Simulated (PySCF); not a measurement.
Species: [Cu(en)2]2+, C4H16CuN4 (charge +2 and doublet state).
Structure used (PBE0-D3(BJ)/def2-SVP), in Å, numbered top down from 1:
```xyz
25
C4H16CuN4 angstrom
C     -2.7666   -0.1338   -0.8263
C     -2.7811   -0.3558    0.6685
N     -1.6103    0.3411    1.2519
Cu    -0.0058    0.0874   -0.0006
N     -1.4325   -0.5232   -1.3410
N      1.4329    0.6019    1.3656
C      2.6930    0.8979    0.6432
C      2.8364   -0.0993   -0.4834
N      1.5881   -0.0771   -1.2817
H     -3.5716   -0.7011   -1.3183
H     -2.9285    0.9292   -1.0658
H     -2.6946   -1.4278    0.9066
H     -3.7245   -0.0014    1.1113
H     -1.4530    0.0270    2.2134
H     -1.8108    1.3445    1.3306
H     -1.3822   -1.5441   -1.4318
H     -1.3012   -0.1659   -2.2913
H      1.1779    1.3874    1.9705
H      1.5788   -0.1877    2.0044
H      3.5630    0.8632    1.3170
H      2.6284    1.9250    0.2504
H      3.7173    0.1275   -1.1035
H      2.9723   -1.1190   -0.0891
H      1.5497   -0.8886   -1.9046
H      1.5931    0.7365   -1.9071
```

The hyperfine couplings belong to this conformer and change with its torsions.

Identity: [Cu(en)2]2+ (`C1C[NH2]->[Cu+2]2(<-[NH2]1)<-[NH2]CC[NH2]->2`) [radical] (charge +2).

Method used: UKS PBE0, IGLO-III on C N, def2-TZVP with uncontracted s and p shells and three added tight s functions on Cu, pcH-1 on H, non-relativistic, mean-field spin-orbit, GIAO in PySCF 2.14.0. The ion is multiply charged and computed without counter-ions or solvent. Scalar relativity, which matters for contact couplings of copper and heavier atoms, is left out. No stability test was run, so a lower SCF solution isn't excluded. Principal g shifts over 0.08 occur, large for a second-order treatment of spin–orbit coupling, so g is rough.

Q: What is the g tensor, term by term?

A: 
| Δg (ppt) | 1 | 2 | 3 |
| --- | --- | --- | --- |
| relativistic mass correction | -0.99 | -0.99 | -0.99 |
| gauge correction | 0.07 | 0.08 | 0.39 |
| orbital Zeeman/spin–orbit | 38.88 | 38.98 | 140.49 |
| total | 37.95 | 38.06 | 139.88 |

So g = 2.04027, 2.04038, 2.14220 and g_iso = 2.07428; the tensor is close to axial: the two nearest values differ by under 1 % of g3 − g1. 

Q: Average each term over the three axes. Which is largest in size?

A: The orbital-Zeeman/spin–orbit term 72.78, the mass correction -0.99 and the gauge correction 0.18 ppt, for a total of 71.96 ppt. The orbital-Zeeman/spin–orbit term is the largest in size. The mass correction is the same along every axis, so the anisotropy comes from the other two: their spans along these axes are 0.32 (gauge) and 101.61 ppt (orbital Zeeman/spin–orbit).

Q: What effective moment and Curie constant follow for a powder?

A: With the mean of g² = 4.3049 and S(S+1) = 0.75: μ_eff = √(⟨g²⟩S(S+1)) = 1.797 μB and χT = 0.12505·⟨g²⟩·S(S+1) = 0.404 cm³ K/mol (cgs; spin-Hamiltonian part alone).

Q: In a frozen sample, at which fields do the three g values resonate at 9.5, 34, 94 and 263 GHz (hyperfine left aside), and which band first spreads them over more than twice a line width of 0.5 mT?

A: 
```csv
band,GHz,B(g3) mT,B(g2) mT,B(g1) mT,spread mT
X,9.5,316.85,332.66,332.68,15.83
Q,34.0,1133.99,1190.58,1190.64,56.65
W,94.0,3135.14,3291.59,3291.76,156.62
J,263.0,8771.72,9209.45,9209.93,438.21
```

The spread grows in proportion to the frequency. X band is the first where it exceeds 1.0 mT.

The largest Mulliken spin populations are on Cu4 (+0.56), N9 (+0.12), N3 (+0.12) and N6 (+0.11). Cu4 is the only atom above +0.15.

The HOMO–LUMO gaps are 7.54 eV among the α and 5.91 eV among the β orbitals.

Time: 18 min wall (grids of density and orbitals included); peak memory 1.4 GiB. Hardware: one thread of an Arm Neoverse V1 (shared host).
